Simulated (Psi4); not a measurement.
# H3O+ (oxonium), step by step

We compute a geometry optimisation (PBEh-3c/def2-mSVP), then the harmonic vibrations, then the energy (MP2-F12/cc-pVDZ-F12) of H3O+ (oxonium). 

The results are computed with Psi4 1.11.

### 1 The system as given

H3O+ has 4 atoms, charge +1, and is taken as a singlet. As SMILES, `[OH3+]`. The coordinates come from a PBE0-D4/def2-TZVP relaxation. The run starts from this shape.

Bond lengths: O1–H2 0.978 Å, O1–H3 0.978 Å, O1–H4 0.978 Å. Angles: H2–O1–H3 113.0°, H2–O1–H4 113.0°, H3–O1–H4 113.0°.

### 2 A structure relaxation at PBEh-3c/def2-mSVP (density fitting) (run 1)

File h3o.py:

```python
import psi4

psi4.set_memory('1600 MB')
psi4.set_num_threads(1)
psi4.core.set_output_file('output.dat', False)

mol = psi4.geometry("""
1 1
O      0.181970    -0.056700    -0.052760
H      0.219060     0.918440     0.015140
H     -0.408890    -0.368290    -0.767380
H      0.007860    -0.493450     0.805020
""")

psi4.set_options({
    'geom_maxiter': 60,
})

e, wfn = psi4.optimize('pbeh-3c', molecule=mol, return_wfn=True)
print(f'total energy {e:.8f} hartree = {e * 27.211386:.5f} eV')
print(mol.to_string(dtype='xyz', units='Angstrom'))
```

Command:

```
python h3o.py
```

output.dat:

```text
gradient() will perform analytic gradient computation.

   => Loading Basis Set <=

    Name: DEF2-MSVP
    Role: ORBITAL
    Keyword: BASIS

   => PBEH3C: Empirical Dispersion <=

        s6 =       1.000000
        s8 =       0.000000
        a1 =       0.486000
        a2 =       4.500000

         ---------------------------------------------------------
                                   SCF
                              RKS Reference
                        1 Threads,   1525 MiB Core
         ---------------------------------------------------------

  ==> Geometry <==

    Molecular point group: c1
    Full point group: C1

    Geometry (in Angstrom), charge = 1, multiplicity = 1:

       Center              X                  Y                   Z               Mass
    ------------   -----------------  -----------------  -----------------  -----------------
         O            0.038571913574    -0.012018615704    -0.011184519535    15.994914619570
         H            0.075661913574     0.963121384296     0.056715480465     1.007825032230
         H           -0.552288086426    -0.323608615704    -0.725804519535     1.007825032230
         H           -0.135538086426    -0.448768615704     0.846595480465     1.007825032230

  Running in c1 symmetry.

  Rotational constants: A =     11.10463  B =     11.10224  C =      6.28347 [cm^-1]
  Rotational constants: A = 332908.38064  B = 332836.89897  C = 188373.68382 [MHz]
  Nuclear repulsion =   13.956307360664804

  Charge       = 1
  Multiplicity = 1
  Electrons    = 10
  Nalpha       = 5
  Nbeta        = 5

  ==> Algorithm <==

  SCF Algorithm Type is DF.
  DIIS enabled.
  MOM disabled.
  Fractional occupation disabled.
  Guess Type is SAD.
  Energy threshold   = 1.00e-08
  Density threshold  = 1.00e-08
  Integral threshold = 1.00e-12

  ==> Primary Basis <==

  Basis Set: DEF2-MSVP
    Blend: DEF2-MSVP
    Number of shells: 13
    Number of basis functions: 21
    Number of Cartesian functions: 22
    Spherical Harmonics?: true
    Max angular momentum: 2

  ==> DFT Potential <==

   => LibXC <=

    Version 7.1.2

   => Composite Functional: PBEH3C <=

    PBE Hybrid based 3C composite method with a small basis set, gCP and D3(BJ)

    Deriv               =              1
    GGA                 =           TRUE
    Meta                =          FALSE

    Exchange Hybrid     =           TRUE
    MP2 Hybrid          =          FALSE

   => Exchange Functionals <=

    0.5800     XC_GGA_X_PBE

   => Exact (HF) Exchange <=

    0.4200               HF

   => Correlation Functionals <=

    1.0000     XC_GGA_C_PBE

   => LibXC Density Thresholds  <==

    XC_GGA_C_PBE:  1.00E-12
    XC_GGA_X_PBE:  1.00E-15

   => Molecular Quadrature <=

    Radial Scheme          =       TREUTLER
    Pruning Scheme         =           NONE
    Nuclear Scheme         =       TREUTLER

    Blocking Scheme        =         OCTREE
    BS radius alpha        =              1
    Pruning alpha          =              1
    Radial Points          =             75
    Spherical Points       =            302
    Total Points           =          87649
    Total Blocks           =            715
    Max Points             =            254
    Max Functions          =             21
    Weights Tolerance      =       1.00E-15

   => Loading Basis Set <=

    Name: (DEF2-MSVP AUX)
    Role: JKFIT
    Keyword: DF_BASIS_SCF

  ==> Integral Setup <==

  DFHelper Memory: AOs need 0.001 GiB; user supplied 1.067 GiB.
  SCF_SUBTYPE=INCORE selected. In-core MEM_DF algorithm will be used.
  Using in-core AOs.

  ==> MemDFJK: Density-Fitted J/K Matrices <==

    J tasked:                   Yes
    K tasked:                   Yes
    wK tasked:                   No
    Memory [MiB]:              1092
    Algorithm:                 Core
    Schwarz Cutoff:           1E-12
    Mask sparsity (%):       0.0000
    Fitting Condition:        1E-10

   => Auxiliary Basis Set <=

  Basis Set: (DEF2-MSVP AUX)
    Blend: DEF2-UNIVERSAL-JKFIT
    Number of shells: 43
    Number of basis functions: 131
    Number of Cartesian functions: 153
    Spherical Harmonics?: true
    Max angular momentum: 4

  Cached 100.0% of DFT collocation blocks in 0.051 [GiB].

  Minimum eigenvalue in the overlap matrix is 5.7816170398E-02.
  Reciprocal condition number of the overlap matrix is 1.5125474900E-02.
    Using symmetric orthogonalization.

  ==> Pre-Iterations <==

  SCF Guess: Superposition of Atomic Densities via on-the-fly atomic UHF (no occupation information).

   -------------------------
    Irrep   Nso     Nmo
   -------------------------
     A         21      21
   -------------------------
    Total      21      21
   -------------------------

  ==> Iterations <==

                           Total Energy        Delta E     RMS |[F,P]|

   @DF-RKS iter SAD:   -76.70538575283936   -7.67054e+01   0.00000e+00
   @DF-RKS iter   1:   -76.50721455096605    1.98171e-01   1.40853e-02 ADIIS/DIIS
   @DF-RKS iter   2:   -76.51480595983010   -7.59141e-03   1.31687e-02 ADIIS/DIIS
   @DF-RKS iter   3:   -76.53970986865723   -2.49039e-02   1.05812e-03 ADIIS/DIIS
   @DF-RKS iter   4:   -76.53988556216486   -1.75694e-04   1.14212e-04 ADIIS/DIIS
   @DF-RKS iter   5:   -76.53988763453556   -2.07237e-06   1.04325e-05 DIIS
   @DF-RKS iter   6:   -76.53988765322252   -1.86870e-08   3.53436e-07 DIIS
   @DF-RKS iter   7:   -76.53988765328045   -5.79234e-11   5.06484e-08 DIIS
   @DF-RKS iter   8:   -76.53988765328154   -1.09424e-12   6.17594e-09 DIIS
  Energy and wave function converged.

  ==> Post-Iterations <==

   Electrons on quadrature grid:
      Ntotal   =    9.9999985502 ; deviation = -1.450e-06

[... 17 lines left out ...]
    Final Occupation by Irrep:
[... 9 lines left out ...]
    Nuclear Repulsion Energy =             13.9563073606648036
[... 1 line left out ...]
    Two-Electron Energy =                  43.4577310163347477
[... 1 line left out ...]
    Empirical Dispersion Energy =           0.0018341442684617
[... 1 line left out ...]
    Total Energy =                        -76.5398876532815393
[... 15 lines left out ...]
 Dipole Y            :          0.0158455            0.1787591            0.1946045
[... 73 lines left out ...]
    Weights Tolerance      =       1.00E-15
[... 47 lines left out ...]
	Measures of convergence in internal coordinates in au.
[... 6 lines left out ...]
	  Convergence Criteria     1.00e-06 *    3.00e-04 *             o    1.20e-03 *             o~
[... 117 lines left out ...]
                           Total Energy        Delta E     RMS |[F,P]|
[... 2 lines left out ...]
   @DF-RKS iter   1:   -76.53989835949729   -2.99146e-03   1.98783e-05 DIIS
[... 1 line left out ...]
   @DF-RKS iter   3:   -76.53989852344850   -6.34648e-09   4.38078e-06 DIIS
[... 1 line left out ...]
   @DF-RKS iter   5:   -76.53989852660581   -1.54657e-10   8.23912e-08 DIIS
[... 1 line left out ...]
  Energy and wave function converged.
[... 12 lines left out ...]
  @DF-RKS Final Energy:   -76.53989852660806
[... 4 lines left out ...]
    One-Electron Energy =                -128.4430023509612226
[... 1 line left out ...]
    DFT Exchange-Correlation Energy =      -5.4806103729710083
[... 1 line left out ...]
    VV10 Nonlocal Energy =                  0.0000000000000000
[... 15 lines left out ...]
 Dipole X            :         -0.0509770           -0.5805243           -0.6315013
[... 1 line left out ...]
 Dipole Z            :          0.0147740            0.1682859            0.1830599
[... 87 lines left out ...]
	                                 ==> Convergence Check <==
[... 6 lines left out ...]
	   Step    Total Energy     Delta E     Max Force     RMS Force      Max Disp      RMS Disp
[... 68 lines left out ...]
    Weights Tolerance      =       1.00E-15
[... 21 lines left out ...]
   @DF-RKS iter   0:   -76.53885486690334   -7.65389e+01   1.46261e-04
[... 1 line left out ...]
   @DF-RKS iter   2:   -76.53990306573567   -1.59505e-07   1.94232e-05 DIIS
[... 1 line left out ...]
   @DF-RKS iter   4:   -76.53990312770557   -5.61141e-09   2.21785e-07 DIIS
[... 1 line left out ...]
   @DF-RKS iter   6:   -76.53990312772338   -7.95808e-13   2.30106e-09 DIIS
[... 7 lines left out ...]
    Final Occupation by Irrep:
[... 9 lines left out ...]
    Nuclear Repulsion Energy =             13.9316044050184580
[... 1 line left out ...]
    Two-Electron Energy =                  43.4381794667206265
[... 1 line left out ...]
    Empirical Dispersion Energy =           0.0018555455985272
[... 1 line left out ...]
    Total Energy =                        -76.5399031277233917
[... 15 lines left out ...]
 Dipole Y            :          0.0159266            0.1836917            0.1996183
[... 42 lines left out ...]
    Weights Tolerance      =       1.00E-15
[... 47 lines left out ...]
	Measures of convergence in internal coordinates in au.
[... 6 lines left out ...]
	  Convergence Criteria     1.00e-06 *    3.00e-04 *             o    1.20e-03 *             o
[... 86 lines left out ...]
                           Total Energy        Delta E     RMS |[F,P]|
[... 2 lines left out ...]
   @DF-RKS iter   1:   -76.53990361464807    2.80596e-04   1.57593e-05 DIIS
[... 1 line left out ...]
   @DF-RKS iter   3:   -76.53990366691535   -2.97667e-08   1.44660e-06 DIIS
[... 1 line left out ...]
   @DF-RKS iter   5:   -76.53990366754952   -4.12115e-12   1.51281e-08 DIIS
[... 1 line left out ...]
  Energy and wave function converged.
[... 3 lines left out ...]
   Electrons on quadrature grid:
      Ntotal   =    9.9999996708 ; deviation = -3.292e-07

    Orbital Energies [Eh]
    ---------------------

    Doubly Occupied:

       1A    -19.930139     2A     -1.563656     3A     -1.010235
       4A     -1.010232     5A     -0.813000

    Virtual:

       6A     -0.207446     7A     -0.110807     8A     -0.110807
       9A      0.516629    10A      0.516636    11A      0.588139
      12A      0.606500    13A      0.783930    14A      0.783931
      15A      1.340491    16A      1.340494    17A      1.384193
      18A      1.861909    19A      2.206975    20A      2.206981
      21A     24.893450

    Final Occupation by Irrep:
              A
    DOCC [     5 ]
    NA   [     5 ]
    NB   [     5 ]

  @DF-RKS Final Energy:   -76.53990366754955

   => Energetics <=

    Nuclear Repulsion Energy =             13.9335786812608724
    One-Electron Energy =                -128.4336946539839346
    Two-Electron Energy =                  43.4386669766051199
    DFT Exchange-Correlation Energy =      -5.4803090103600249
    Empirical Dispersion Energy =           0.0018543389284213
    VV10 Nonlocal Energy =                  0.0000000000000000
    Total Energy =                        -76.5399036675495523

Computation Completed

Properties will be evaluated at   0.000000,   0.000000,   0.000000 [a0]

Properties computed using the SCF density matrix

 Multipole Moments:

 ------------------------------------------------------------------------------------
     Multipole            Electronic (a.u.)      Nuclear  (a.u.)        Total (a.u.)
 ------------------------------------------------------------------------------------

 L = 1.  Multiply by 2.5417464519 to convert [e a0] to [Debye]
 Dipole X            :         -0.0511175           -0.5927069           -0.6438245
 Dipole Y            :          0.0159334            0.1847743            0.2007077
 Dipole Z            :          0.0148190            0.1717928            0.1866118
 Magnitude           :                                                    0.6997267

 ------------------------------------------------------------------------------------

	total time  =          1 seconds =       0.02 minutes

         ------------------------------------------------------------
                                   SCF GRAD
         ------------------------------------------------------------

  ==> Geometry <==

    Molecular point group: c1
    Full point group: C1

    Geometry (in Angstrom), charge = 1, multiplicity = 1:

       Center              X                  Y                   Z               Mass
    ------------   -----------------  -----------------  -----------------  -----------------
         O            0.039849819763    -0.012423043228    -0.011550250188    15.994914619570
         H            0.068678960108     0.964601169943     0.058611501721     1.007825032230
         H           -0.558795420468    -0.321142406391    -0.723343099821     1.007825032230
         H           -0.142329097479    -0.446296052372     0.848042450362     1.007825032230

  Nuclear repulsion =   13.933578681260872

   => Molecular Quadrature <=

    Radial Scheme          =       TREUTLER
    Pruning Scheme         =           NONE
    Nuclear Scheme         =       TREUTLER

    Blocking Scheme        =         OCTREE
    BS radius alpha        =              1
    Pruning alpha          =              1
    Radial Points          =             75
    Spherical Points       =            302
    Total Points           =          87648
    Total Blocks           =            709
    Max Points             =            255
    Max Functions          =             21
    Weights Tolerance      =       1.00E-15

  -Total Gradient:
     Atom            X                  Y                   Z
    ------   -----------------  -----------------  -----------------
       1        0.000017307968    -0.000000572908    -0.000004316808
       2        0.000018375198     0.000075969177    -0.000000682960
       3       -0.000033408925    -0.000029521560    -0.000065392444
       4        0.000001530633    -0.000042043821     0.000068428836

	total time  =          0 seconds =       0.00 minutes

    			-----------------------------------------

    			 OPTKING 3.0: for geometry optimizations

    			        with contributions from

    			-----------------------------------------

	                            ===> Fragment 1 <==

	 Z (Atomic Numbers)          Masses                          Geom
	       8.000000            15.994915          0.07530525 -0.02347615 -0.02182681
	       1.000000             1.007825          0.12978443  1.82283203  0.11075969
	       1.000000             1.007825         -1.05597030 -0.60687120 -1.36692035
	       1.000000             1.007825         -0.26896301 -0.84337731  1.60256797

	 - Coordinate -           - BOHR/RAD -       - ANG/DEG -
	 R(1,2)           =         1.851864           0.979964
	 R(1,3)           =         1.851867           0.979966
	 R(1,4)           =         1.851869           0.979967
[... 5 lines of this table left out ...]
	 O(4,1,2,3)       =         0.806401          46.203358

	        --- Internal Coordinate Step in ANG or DEG, aJ/ANG or AJ/DEG ---
	-------------------------------------------------------------------------------
	           Coordinate      Previous         Force          Change          New
	           ----------      --------        ------          ------        ------
	               R(1,2)       0.97996       -0.00062       -0.00007       0.97990
	               R(1,3)       0.97997       -0.00064       -0.00007       0.97990
	               R(1,4)       0.97997       -0.00065       -0.00007       0.97989
[... 5 lines of this table left out ...]
	           O(4,1,2,3)      46.20336        0.00000        0.04580      46.24916
	-------------------------------------------------------------------------------

	                                 ==> Convergence Check <==

	Measures of convergence in internal coordinates in au.

	Criteria marked as inactive (o), active & met (*), and active & unmet ( ).

	----------------------------------------------------------------------------------------------
	   Step    Total Energy     Delta E     Max Force     RMS Force      Max Disp      RMS Disp
	----------------------------------------------------------------------------------------------
	  Convergence Criteria     1.00e-06 *    3.00e-04 *             o    1.20e-03 *             o
	----------------------------------------------------------------------------------------------
	     4     -76.53990367   -5.40e-07 *    7.94e-05 *    4.52e-05 o    7.99e-04 *    4.90e-04 o  ~
	----------------------------------------------------------------------------------------------

Next Geometry in Ang
	Fragment 1 (Ang)

	    O   0.0400327172  -0.0124813179  -0.0116052770
	    H   0.0685746854   0.9644787580   0.0586338383
	    H  -0.5588021181  -0.3210651886  -0.7232012794
	    H  -0.1424010225  -0.4461925835   0.8479333202

    Final optimized geometry and variables:
    Molecular point group: c1
    Full point group: C1

    Geometry (in Angstrom), charge = 1, multiplicity = 1:

    O            0.039849819763    -0.012423043228    -0.011550250188
    H            0.068678960108     0.964601169943     0.058611501721
    H           -0.558795420468    -0.321142406391    -0.723343099821
    H           -0.142329097479    -0.446296052372     0.848042450362

[set-up sections that repeat, and orbital energies of the middle runs, are left out above]
```

On the terminal:

```text
Some dependencies such as QCElemental have not yet finished migration to pydantic v2. If issues are encountered please downgrade pydantic or upgrade QCElemental as appropriate
	Previous geometry is closer to target in internal coordinates, so using that one.

	Best geometry has RMS(Delta(q)) = 2.62e-06

Optimizer: Optimization complete!
total energy -76.53990367 hartree = -2082.75686 eV
4
1 1 H3O
O                     0.039849819763    -0.012423043228    -0.011550250188
H                     0.068678960108     0.964601169943     0.058611501721
H                    -0.558795420468    -0.321142406391    -0.723343099821
H                    -0.142329097479    -0.446296052372     0.848042450362
```

It took 5.1 s on 1 thread of AMD EPYC 9R45 (Zen 5), shared host; peak memory 0.29 GiB.

Step by step:

```csv
step,energy from the first frame kept (eV),largest force (eV/Å)
0,0.0000,0.1103
1,-0.0003,0.0467
2,-0.0004,0.0134
3,-0.0004,0.0041
```

After the run. Bond lengths: O1–H2 0.980 Å, O1–H3 0.980 Å, O1–H4 0.980 Å. Angles: H2–O1–H3 112.6°, H2–O1–H4 112.6°, H3–O1–H4 112.6°.

[end of part 1 of 2]
